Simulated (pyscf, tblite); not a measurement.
# Routes from `[OH][Sn][OH]` [singlet] + `[NH3]`

Candidate steps break at most two bonds and form at most two. Each was searched with GFN2-xTB (tblite) first. Structures and frequencies: ωB97X-D3(BJ)/def2-SVP in PySCF. Energies: ωB97M-D3(BJ)/def2-TZVP, kJ/mol, from the separated reactants, singlet surface; ΔG‡ with ideal gas, 1 atm, RRHO with modes under 100 cm⁻¹ raised to 100, one conformer, R ln 2 for chiral ones without a mode under 150 cm⁻¹.

| products | type | ΔE‡ | ΔE | ΔG‡ 298 K | ΔG‡ 900 K | ν‡ (cm⁻¹) |
|---|---|---|---|---|---|---|
| H₂O + H₂N–Sn:–OH [singlet] | four-centre exchange | 3.4 | +35.0 | – | – | 971i |
| HO–Sn:–OH [singlet] + NH₃ | four-centre exchange | 145.5 | 0.0 | 182.3 | 262.5 | 1251i |
| H₂N–SnH(OH)–OH | insertion | 249.8 | +45.5 | 273.9 | 345.4 | 1381i |

A dash marks a saddle under its separated products, where this table gives no free-energy barrier. Row 1: On the reactant side the descent ends in an adduct with a N–Sn contact, 79.9 kJ/mol under the separated species and 77.0 kJ/mol under the saddle at ωB97X-D3(BJ)/def2-TZVP. On the product side the descent ends in an adduct with a O–Sn contact, 50.0 kJ/mol under the separated species and 14.2 kJ/mol under the saddle at ωB97X-D3(BJ)/def2-TZVP. Row 2: On the reactant side the descent ends in a complex, 33.2 kJ/mol under the separated species and 181.8 kJ/mol under the saddle at ωB97X-D3(BJ)/def2-TZVP. On the product side the descent ends in a complex (not fully relaxed), 33.4 kJ/mol under the separated species and 182.0 kJ/mol under the saddle at ωB97X-D3(BJ)/def2-TZVP. Row 3: On the reactant side the descent ends in an adduct with a N–Sn contact, 79.9 kJ/mol under the separated species and 318.5 kJ/mol under the saddle at ωB97X-D3(BJ)/def2-TZVP. 

Candidates for which no direct saddle was found, with how the search ended (this doesn't prove that none exists):
- HN=Sn(OH)–OH + H₂: products over 85 kcal/mol up at GFN2-xTB; not searched further

Plain bond fissions and candidates not yet searched are not listed, and one of them may be faster. Each barrier is that of the saddle found; lower ones may exist. Elements past Kr carry the def2 core potentials, without spin-orbit coupling.
